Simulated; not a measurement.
in.yaml

```yaml
crystal:
  periodic: [false, false, false]
  atoms:
    - {symbol: B, position_ang: [0.000000, -0.085001, 0.010567]}
    - {symbol: H, position_ang: [0.000000, 0.487634, -1.200915]}
    - {symbol: H, position_ang: [0.000000, 0.424072, 1.087575]}
basis:
  gaussian: {orbitals: "6-31G*"}
magnetization: {spin_polarized: false, initial_magnetization: 1}
correlation: {active_space: {ras: {orbitals: [2, 1, 15], electrons: 5, max_holes: 2, max_particles: 2}, fixed_orbitals: true}}
```

```sh
$ dft run in.yaml --threads 1 --pin off --events-out ev --progress --plain --max-ram 2393MiB
```

Output:

```
203 factors; integrals over basis functions are off by at most 9.0e-4 eV
mean field evaluation 1: about -699.6785 eV, gradient 8.8e0 eV
mean field evaluation 2: about -699.6785 eV, gradient 8.8e0 eV
mean field evaluation 4: about -700.3991 eV, gradient 4.3e-1 eV
mean field evaluation 8: about -700.4011 eV, gradient 5.2e-4 eV
mean field evaluation 16: about -700.3996 eV, gradient 3.1e-1 eV
mean field -700.40111377 eV, -25.7392661823 hartree, gradient 4.2e-6 eV, S^2 0.750000; 2 other end points of the search recorded, 0 dependent functions left out
reference -700.40111377 eV, -25.7392661823 hartree; 4, 3 occupied and 15, 16 virtual orbitals, 203 factors
state -702.36782681 eV, -25.8115415531 hartree
Total energy: -702.36782681 eV, -25.8115415531 hartree
```

Natural occupations: 1.9685 1.9626 0.9920 0.0244 0.0161 0.0124 0.0063 0.0054 0.0038 0.0022 0.0020 0.0016 0.0013 0.0005 0.0005 0.0004 0.0000 0.0000.

Ran on 1 thread of Arm Neoverse V2, shared host: 0.24 s wall, 0.07 GiB peak host memory.
